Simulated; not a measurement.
**1T (CdI2-type) VSe₂ (undistorted form, which takes a superstructure on cooling)**

Method: PBE (plane waves, PAW).

Numerical settings: plane-wave cutoff 500 eV, scalar-relativistic PAW data made under PBE.

Cell (relaxed at this level):

```cif
data_Se2V
_chemical_formula_sum 'V1 Se2'
_space_group_name_H-M_alt 'P-3m1'
_space_group_IT_number 164
_space_group_name_Hall '-P 3 2"'
_cell_length_a 3.32970
_cell_length_b 3.32970
_cell_length_c 6.99192
_cell_angle_alpha 90.000
_cell_angle_beta 90.000
_cell_angle_gamma 120.000
loop_
_atom_site_label
_atom_site_type_symbol
_atom_site_symmetry_multiplicity
_atom_site_Wyckoff_symbol
_atom_site_fract_x
_atom_site_fract_y
_atom_site_fract_z
_atom_site_occupancy
V1 V 1 a 0.00000 0.00000 0.00000 1
Se1 Se 2 d 0.33333 0.66667 0.22584 1
```

```
Quantity                   Result
------------------  -------------
volume per atom     22.38 Å³/atom
lattice constant a        3.330 Å
c axis length             6.992 Å
```

Note: the cell comes from a level without a dispersion term, which matters for the spacing of layers, chains or molecules; the volume lies 12 % above that of the published cell; the cell has widely spaced layers and the level no dispersion term, so their spacing and the moduli can rest on weak binding.

The computed numbers hold no vibrational or temperature effects.

The result took roughly 110 core-seconds.
